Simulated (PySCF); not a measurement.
# C3H2ClNS: runs on many settings, part 2 of 2

PySCF 2.14.0. Atoms count from 0. The steps go on from the part before.

### Step 5. Shielding tensors: PBE0/aug-pcSseg-1

The job: settings as JSON, then the geometry in Å.

```
{"job": {"kind": "nmr", "xc": "PBE0", "basis": "aug-pcSseg-1", "pop": true}, "charge": 0, "multiplicity": 1}
Cl    -1.972476     1.706491     0.377782
C     -0.682610     0.592848     0.376673
C     -0.828007    -0.761976     0.439861
S      0.716898    -1.508146     0.413665
C      1.425650     0.070804     0.319786
N      0.590907     1.043302     0.309661
H     -1.729044    -1.335378     0.498285
H      2.487739     0.201467     0.274556
```

With the program's defaults for keys left out, this is: GIAO PBE0/aug-pcSseg-1 NMR shielding, non-relativistic, gas phase.

The log of the run:

```text
coarse grid: 8808 points
cycle   1  E = -1028.0534725965  dE =  1.227e+00  |g| = 3.284e-01  |ddm| = 5.037e+00
cycle   2  E = -1028.0279779799  dE =  2.549e-02  |g| = 4.845e-01  |ddm| = 1.533e+00
cycle   3  E = -1028.0791442081  dE = -5.117e-02  |g| = 7.122e-02  |ddm| = 7.904e-01
cycle   4  E = -1028.0798035442  dE = -6.593e-04  |g| = 4.537e-02  |ddm| = 2.092e-01
cycle   5  E = -1028.0802798221  dE = -4.763e-04  |g| = 8.996e-03  |ddm| = 8.405e-02
cycle   6  E = -1028.0802991695  dE = -1.935e-05  |g| = 3.358e-03  |ddm| = 2.371e-02
cycle   7  E = -1028.0803017305  dE = -2.561e-06  |g| = 1.502e-03  |ddm| = 8.212e-03
final grid: 78856 points
cycle   8  E = -1028.1164245353  dE = -1.563e-05  |g| = 9.592e-03  |ddm| = 9.059e-02
cycle   9  E = -1028.1163699748  dE =  5.456e-05  |g| = 1.693e-02  |ddm| = 3.845e-02
cycle  10  E = -1028.1164463138  dE = -7.634e-05  |g| = 2.202e-03  |ddm| = 2.774e-02
cycle  11  E = -1028.1164473976  dE = -1.084e-06  |g| = 5.123e-04  |ddm| = 3.414e-03
cycle  12  E = -1028.1164474583  dE = -6.076e-08  |g| = 5.481e-05  |ddm| = 7.984e-04
cycle  13  E = -1028.1164474588  dE = -4.557e-10  |g| = 3.593e-05  |ddm| = 1.849e-04
cycle  14  E = -1028.1164474591  dE = -3.301e-10  |g| = 9.567e-06  |ddm| = 6.912e-05
converged SCF energy = -1028.1164474591

GIAO shielding tensors (ppm)
atom      isotropic    diamagn.    paramagn.     s11        s22        s33       span
  0 Cl     724.384    1146.313    -421.928    475.367    680.684   1017.102    541.735
  1 C       33.179     215.831    -182.652    -34.405     62.767     71.175    105.580
  2 C       63.876     249.231    -185.354    -16.361     67.436    140.554    156.916
  3 S      207.252    1053.007    -845.755     -5.097    268.978    357.876    362.973
  4 C       29.597     242.297    -212.700    -51.475     23.886    116.380    167.855
  5 N      -92.191     306.689    -398.880   -364.268   -113.482    201.176    565.444
  6 H       24.667      26.298      -1.631     21.113     25.311     27.578      6.464
  7 H       23.258      27.292      -4.033     19.948     22.481     27.345      7.397
```

Wall time 15 s (1 thread of AMD EPYC 7B13, shared host); peak memory 0.75 GiB.

Key values: σ C4 29.6, C1 33.2, C2 63.9, Cl0 724, H7 23.26, H6 24.67 ppm.

### Step 6. Excited states and response: B3LYP/IGLO-III

Settings changed since step 5:

```diff
@@ -1,2 +1,2 @@
-{"job": {"kind": "nmr", "xc": "PBE0", "basis": "aug-pcSseg-1", "pop": true}, "charge": 0, "multiplicity": 1}
+{"job": {"kind": "uv", "xc": "B3LYP", "basis": "IGLO-III", "nstates": 25, "ntriplets": 5, "tda": true, "scf": {"level_shift": 0.1}}, "charge": 0, "multiplicity": 1}
 Cl    -1.972476     1.706491     0.377782
```

With the program's defaults for keys left out, this is: TDA B3LYP/IGLO-III, vertical, gas phase, core orbitals frozen in the response.

The log of the run:

```text
final grid: 78856 points
cycle   1  E = -1028.7258668909  dE =  1.096e+00  |g| = 4.484e-01  |ddm| = 2.653e+00
cycle   2  E = -1028.7149818510  dE =  1.089e-02  |g| = 5.174e-01  |ddm| = 6.137e-01
cycle   3  E = -1028.7665635727  dE = -5.158e-02  |g| = 5.216e-02  |ddm| = 2.789e-01
cycle   4  E = -1028.7669124188  dE = -3.488e-04  |g| = 3.589e-02  |ddm| = 9.402e-02
cycle   5  E = -1028.7671657665  dE = -2.533e-04  |g| = 8.741e-03  |ddm| = 2.819e-02
cycle   6  E = -1028.7671836067  dE = -1.784e-05  |g| = 3.000e-03  |ddm| = 1.126e-02
cycle   7  E = -1028.7671853805  dE = -1.774e-06  |g| = 5.732e-04  |ddm| = 3.052e-03
cycle   8  E = -1028.7671854480  dE = -6.743e-08  |g| = 1.370e-04  |ddm| = 1.011e-03
cycle   9  E = -1028.7671854524  dE = -4.468e-09  |g| = 8.869e-05  |ddm| = 3.057e-04
cycle  10  E = -1028.7671854546  dE = -2.136e-09  |g| = 1.913e-05  |ddm| = 9.360e-05
cycle  11  E = -1028.7671854547  dE = -1.075e-10  |g| = 7.180e-06  |ddm| = 3.325e-05
level shift removed, Fock matrix diagonalised once more
converged SCF energy = -1028.7671854547

Static polarisability (au): isotropic 67.816, principal 43.143 69.348 90.957

Singlet excitations
state   eV       nm        f      main configurations
  1   5.3953    229.8   0.06779   H->L 0.85
  2   5.4156    228.9   0.00098   H->L+1 0.98
  3   5.5073    225.1   0.00021   H-1->L 0.98
  4   6.5088    190.5   0.02694   H-2->L 0.64, H->L+2 0.17, H-1->L+1 0.08
  5   6.5938    188.0   0.00139   H-3->L 0.98
  6   6.6555    186.3   0.00032   H-2->L+1 0.95
  7   6.7278    184.3   0.00008   H->L+3 0.93
  8   6.7670    183.2   0.02473   H-1->L+1 0.70, H->L+2 0.25
  9   7.2297    171.5   0.00364   H->L+4 0.58, H-1->L+2 0.35
 10   7.2411    171.2   0.22957   H->L+2 0.36, H-3->L+1 0.21, H-2->L 0.15
 11   7.2770    170.4   0.00062   H-1->L+2 0.63, H->L+4 0.33
 12   7.6606    161.8   0.01841   H-4->L 0.89
 13   7.7237    160.5   0.00337   H->L+5 0.88, H->L+6 0.09
 14   7.7868    159.2   0.00616   H->L+6 0.84, H->L+5 0.09
 15   7.8009    158.9   0.17270   H-3->L+1 0.73, H->L+2 0.08
 16   8.0362    154.3   0.00138   H-1->L+3 0.64, H-2->L+2 0.24
 17   8.1040    153.0   0.00001   H-3->L+2 0.97
 18   8.2115    151.0   0.00422   H-2->L+3 0.87
 19   8.2415    150.4   0.07698   H-1->L+4 0.35, H-1->L+3 0.29, H-2->L+2 0.24
 20   8.3038    149.3   0.00537   H->L+7 0.85
 21   8.3612    148.3   0.00149   H-4->L+1 0.79, H-2->L+3 0.10
 22   8.3859    147.8   0.00557   H-5->L 0.79, H-2->L+4 0.12
 23   8.6996    142.5   0.00597   H-3->L+3 0.65, H->L+8 0.13
 24   8.7324    142.0   0.00099   H-2->L+4 0.77, H-5->L 0.09
 25   8.7423    141.8   0.06485   H-1->L+4 0.36, H-1->L+5 0.32

Triplet excitations (Tamm-Dancoff, eV): 3.6518 4.9889 5.0084 5.0814 5.4351
```

Wall time 21 s (1 thread of AMD EPYC 7B13, shared host); peak memory 0.84 GiB.

This run: HOMO -6.93 eV, LUMO -1.30 eV; lowest singlet 5.40 eV.

### Step 7. Comparing the runs: NMR shifts

Shifts (ppm), with basis size and wall time:

| run | C4 | C1 | C2 | H7 | H6 | N5 | functions | time |
| --- | --- | --- | --- | --- | --- | --- | --- | --- |
| PBE0/pcSseg-1 | 155.3 | 151.2 | 122.3 | 8.28 | 6.96 | 360.4 | 126 | 9 s |
| PBE0/aug-pcSseg-1 | 157.8 | 154.2 | 123.5 | 8.40 | 7.00 | 351.7 | 188 | 15 s |

### Step 8. Run by run: electronic excitations

Excitations and ground-state properties, with basis size and wall time:

| run | lowest singlet (eV) | brightest (eV) | f | gap (eV) | α (Å³) | μ (D) | functions | time |
| --- | --- | --- | --- | --- | --- | --- | --- | --- |
| PBE0/def2-SVPD | 5.32 | 5.32 | 0.065 | 6.05 | 10.53 | 2.45 | 150 | 9.3 s |
| B3LYP/IGLO-III | 5.40 | 7.24 | 0.230 | 5.63 | 10.05 | 2.40 | 248 | 21 s |

### Step 9. Summary of results

This closing draws on all 2 parts.

| quantity | value |
| --- | --- |
| 13C shifts against TMS (PBE0/pcSseg-1) | 155.3, 151.2, 122.3 ppm |
| 1H shifts against TMS (PBE0/pcSseg-1) | 8.28, 6.96 ppm |
| 35Cl shifts against HCl (PBE0/pcSseg-1) | 214 ppm |
| 33S shifts against CS2 (PBE0/pcSseg-1) | 292 ppm |
| 15N shifts against NH3 (PBE0/pcSseg-1) | 360.4 ppm |
| lowest singlet (PBE0/def2-SVPD) | 5.32 eV (233 nm), f = 0.065 |
| lowest triplet | 3.64 eV |
| largest coupling of the table (BP86/6-311G**) | 1J(C,H) C4–H7, 192.7 Hz |
| range of the shift of N5 | 351.7 to 360.4 ppm |
| range of the lowest singlet | 5.32 to 5.40 eV |

In words: Single values in the summary come from the first sound run of each kind (PBE0/pcSseg-1; PBE0/def2-SVPD; BP86/6-311G**), which need not be the best level. At PBE0/pcSseg-1: The widest tensor belongs to N5: span 586 ppm, with a paramagnetic part of -420 ppm. NICS(1)zz of -27 ppm above the planar ring from C1 marks a diatropic (aromatic) ring current. The lowest singlet, at 5.32 eV, is HOMO→LUMO 0.94 and is bright. The lowest triplet lies 1.68 eV below the lowest singlet (triplets in Tamm-Dancoff, singlets in full TDDFT). Of the pairs tabulated at BP86/6-311G**, C4–H7 couples most strongly (192.7 Hz; Fermi contact 191.2 Hz). Among the atoms with a shift in every run: In ppm, N5 moves most: its shift spreads over 8.7 ppm, from 351.7 (PBE0/aug-pcSseg-1) to 360.4 (PBE0/pcSseg-1). Most of that comes from the computed reference, not from the atom's own shielding. The lowest singlet runs from 5.32 eV (PBE0/def2-SVPD) to 5.40 eV (B3LYP/IGLO-III), while the orbital gap spans 5.63 to 6.05 eV. Some runs use the Tamm-Dancoff approximation and others full TDDFT, which shifts states apart from functional and basis. The lowest state need not be the same one in every run. The runs solved for a few states only, so the brightest column depends on that window. Couplings from bases without tight functions are rough.
